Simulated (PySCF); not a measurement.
NO, charge +1, singlet, geometry from GFN2-xTB (a state made from the parent by changing its charge). Base run: TPSS/cc-pVDZ run with PySCF.

Geometry (Å):
```xyz
2

N      0.0000     0.0000    -0.5611
O      0.0000     0.0000     0.4909
```
Charge +1, spin multiplicity 1.
All else is at PySCF's defaults.
Base energy -129.57508 Eh.

Variants of this job, named by their change:

| change | ΔE vs base (eV) | <S^2> | SCF cycles | outcome |
|---|---|---|---|---|
| base | 0.00 | 0.000 | 8 | converged |
| charge = 1; multiplicity = 3 | 7.65 | 2.009 | 11 | converged |
| charge = 2; multiplicity = 2 | 29.23 | 0.766 | 10 | converged |
| charge = 0; multiplicity = 2 | -8.64 | 0.752 | 9 | converged |
| charge = 2; multiplicity = 4; reference = restricted open-shell | 37.21 | 3.750 | 29 | converged |
| charge = 3; multiplicity = 1 | 74.41 | 0.000 | 11 | converged |
| charge = 2; multiplicity = 2; reference = restricted open-shell | 29.31 | 0.750 | 12 | converged |
| charge = 1; multiplicity = 5 | 15.33 | 6.004 | 9 | converged |
| reference = unrestricted | 0.00 | 0.000 | 9 | converged |
| charge = 1; multiplicity = 5; reference = restricted open-shell | - | - | 50 | not converged |
| charge = 2; multiplicity = 4 | 37.10 | 3.760 | 10 | converged |

Open shells are given as the SCF converged; they aren't shown to be the lowest states, and a large step between rows can be another state.

All states are at the same geometry, so the differences are vertical. Another spin state of an ion may lie lower. Anions depend strongly on diffuse functions, and one that lies above the neutral species isn't bound at this level. A row whose <S^2> is well above S(S+1) is a mixture of spin states.
